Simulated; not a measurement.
Bulk modulus (GPa) of 46 elemental solids other than molecular ones, computed with LDA (plane waves, PAW) and with PBEsol (PAW). The set holds measured phases with no doubt noted on the run or the magnetic state but for the caveats below. 80 more of the class have both values but aren't in it, for one of these reasons: built or high-temperature cells, doubts on the run or the magnetic state, unlike cells, values of zero, layered or molecular crystals. Solids without a value at one level (not run, failed, or a magnetic order lost), or held back for tests, aren't counted.

Every twentieth of the way through the set, in order of the shift (worked out from unrounded values):

```tsv
solid	LDA	PBEsol	shift (%)
bcc Rb	3.58	2.95	-17.8
bcc Cs	2.44	2.06	-15.9
fcc Ag	139	119	-14.5
hcp Zn	92.4	81.8	-11.5
fcc Sr	14.0	12.4	-11.2
fcc Ni	255	229	-10.2
body-centred tetragonal In	49.8	44.9	-10.0
bcc Fe	249	224	-9.9
fcc Pb	52.2	47.2	-9.5
bcc Li	15.1	13.7	-9.0
grey tin (α-Sn)	44.3	41.0	-7.5
fcc Pt	307	287	-6.4
diamond-structure Ge	71.3	66.9	-6.2
hcp Mg	39.7	37.3	-6.0
hcp Hf	120	113	-5.7
hcp Ru	366	346	-5.4
bcc Nb	191	181	-5.0
fcc Ir	405	386	-4.6
hcp Y	44.2	42.3	-4.1
hcp Os	448	431	-3.7
fcc Al	83.2	81.5	-2.0
```

The shift from LDA to PBEsol has a median of -7.3 %, and eight in ten lie between -14.3 % and -4.0 %; PBEsol is the larger in 0 of 46. Each level is at its own cell, so the shift holds the change of volume too.

The program's runs of these crystals have no spin polarisation, but for bcc Fe, hcp Co, fcc Ni.

Density-functional runs with spin start from parallel moments for bcc Fe, parallel moments for hcp Co, parallel moments for fcc Ni.

Spin–orbit coupling is left out, also for the solids with elements from indium on (bcc Ta, body-centred tetragonal In, fcc Pt, hcp Os, bcc Ba, white tin (β-Sn), grey tin (α-Sn), double-hcp La, bcc W, hcp Tl and 7 more); its size isn't shown.

Each level is taken at its own relaxed cell. Caveats: the gap of the solid is closed in this run (diamond-structure Ge). The program's density-functional and Hartree–Fock values are scalar-relativistic unless marked +SOC, with PAW data made under PBE.
